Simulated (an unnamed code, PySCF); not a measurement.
Pair of molecules: CH4O (SMILES CO) (first 6 atoms) with CH4O (SMILES CO); geometry from B3LYP-D3(BJ)/def2-TZVP.
(charge 0, multiplicity 1):
```xyz
12

C      0.305    -0.593    -0.152
O     -0.633     0.239     0.535
H      0.065    -1.653    -0.036
H      1.276    -0.406     0.301
H      0.355    -0.342    -1.215
H     -1.512     0.089     0.173
C      0.492     0.493     3.920
O     -0.199    -0.536     3.238
H      1.401     0.806     3.393
H      0.783     0.102     4.896
H     -0.135     1.379     4.080
H     -0.449    -0.207     2.359
```

Counterpoise-corrected where a basis set is named; no monomer relaxation. Rows marked so take none.

Frozen-core correlation. CBS(a, b) extrapolates the correlation energy as X⁻³ and adds the Hartree–Fock energy of set b. Rows in 6-31G* carry no dispersion term and start afresh at each structure (6-31G* with six Cartesian d functions).

Run with the unnamed code (Gaussian orbitals); PySCF for 6-31G* rows, the dispersion terms.

```json
[
 {"level": "HF/aug-cc-pVDZ", "interaction energy (meV)": "-146.7"},
 {"level": "HF/aug-cc-pVTZ", "interaction energy (meV)": "-145.4"},
 {"level": "r2SCAN-D3(BJ)/def2-TZVPPD", "interaction energy (meV)": "-263.0"},
 {"level": "B3LYP/6-31G* (no counterpoise)", "interaction energy (meV)": "-321.1"},
 {"level": "PBE0/def2-TZVPPD", "interaction energy (meV)": "___"},
 {"level": "BHLYP-D4/def2-TZVPPD", "interaction energy (meV)": "-267.3"},
 {"level": "wB97X-V/def2-TZVPPD", "interaction energy (meV)": "-248.7"},
 {"level": "SCS-MP2/aug-cc-pVTZ", "interaction energy (meV)": "___"},
 {"level": "MP2/CBS(aug-cc-pVDZ, aug-cc-pVTZ) + ΔCCSD(T)/aug-cc-pVDZ", "interaction energy (meV)": "-246.1"}
]
```

Question: What belongs in the gaps?

Answer: 
- PBE0/def2-TZVPPD, interaction energy (meV): -222.5
- SCS-MP2/aug-cc-pVTZ, interaction energy (meV): -209.9

The unnamed code is a quantum-chemistry and plane-wave program.
